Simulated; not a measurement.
# AlGa$_{2}$H⁺ (H-bridged), doublet in cc-pVTZ: errors against UCCSDT(Q)

Geometry: that of the AlGa2H (H-bridged), triplet, kept fixed.

| atom | x (Å) | y (Å) | z (Å) |
| --- | --- | --- | --- |
| Ga | -0.0044 | 0.3364 | 1.5090 |
| Al | -0.0226 | -1.7250 | 0.0000 |
| Ga | -0.0044 | 0.3364 | -1.5090 |
| H | 1.2155 | -0.3558 | 0.0000 |

Basis cc-pVTZ. Correlated methods freeze the noble-gas cores and the filled d shells of p-block atoms, which leaves 9 electrons in 101 orbitals. Prefix R: restricted or restricted open-shell reference; prefix U: unrestricted. No spin–orbit coupling is included, and no scalar relativity.

Full CI isn't at hand for all of this; UCCSDT(Q) serves as the reference, and is uncertain by the last step of the cluster series or more.

Unrestricted rows (U) aren't spin-pure: their determinants' ⟨S²⟩ exceeds S(S+1) by up to 0.11, so they mix in states of higher spin.

The UHF ⟨S²⟩ is 0.861, the T1 diagnostic (RCCSD) is 0.0318 and the largest doubles amplitude (RCCSD) is 0.079. The T1 diagnostic (UCCSD) is 0.0376.

Task: From what is known of these methods and the diagnostics, rank them by the size of their error in total energy against UCCSDT(Q) in cc-pVTZ, smallest first (an estimate: the text doesn't fix the numbers).
A. UCCSDT
B. UCCSD(T)
C. UCCSD
D. UHF
E. UMP2

Result: A (32 meV), B (81 meV), C (436 meV), E (1319 meV), D (5942 meV).

All errors are against UCCSDT(Q) in cc-pVTZ. Within each family the higher level lies nearer, as is usual though not guaranteed.

Cost: 73 timed runs behind this (inputs of 4 atoms) took 2.5 s to 3.3 min of wall time each (median 10 s), on 1 to 2 threads of AMD EPYC 7R13, plus one NVIDIA H100 GPU for 57 of the runs. The hosts and some GPUs were shared, and the program was a development build.
